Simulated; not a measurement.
Species: PH₂, charge 1, singlet. The singlet is the ground state. PH2+ (parent SMILES [PH2], singlet).
B3LYP-D3(BJ)/def2-TZVP minimum from the program:
```
P
H 1 1.4276
H 1 1.4276 2 91.90
```
Charge +1, spin multiplicity 1.

Total energies in aug-cc-pV(T+d)Z, 6 correlated electrons, 5 frozen orbitals. UCCSD(T) starts from a broken-symmetry UHF determinant (⟨S²⟩ = 0.43), the other rows from the restricted one. Spin-orbit terms are left out. Cores are frozen in correlated methods. No relativity. The restricted determinant of H2P+ (parent SMILES [PH2], singlet) is unstable towards broken spin symmetry in at least one set run.

```
method    program  energy (Eh)  minus CCSDT(Q) (mEh)
--------  -------  -----------  --------------------
HF        unnamed   -341.54644                157.39
MP2       unnamed   -341.66946                 34.36
CCSD      unnamed   -341.69851                  5.32
CCSD(T)   unnamed   -341.70284                  0.98
UCCSD(T)  unnamed   -341.70245                  1.37
CCSDT(Q)  unnamed   -341.70382                  0.00
```

Rough core times of the program's runs on a shared machine: CCSD(T) under 20 s, UCCSD(T) 40 s, CCSDT(Q) 2 min.
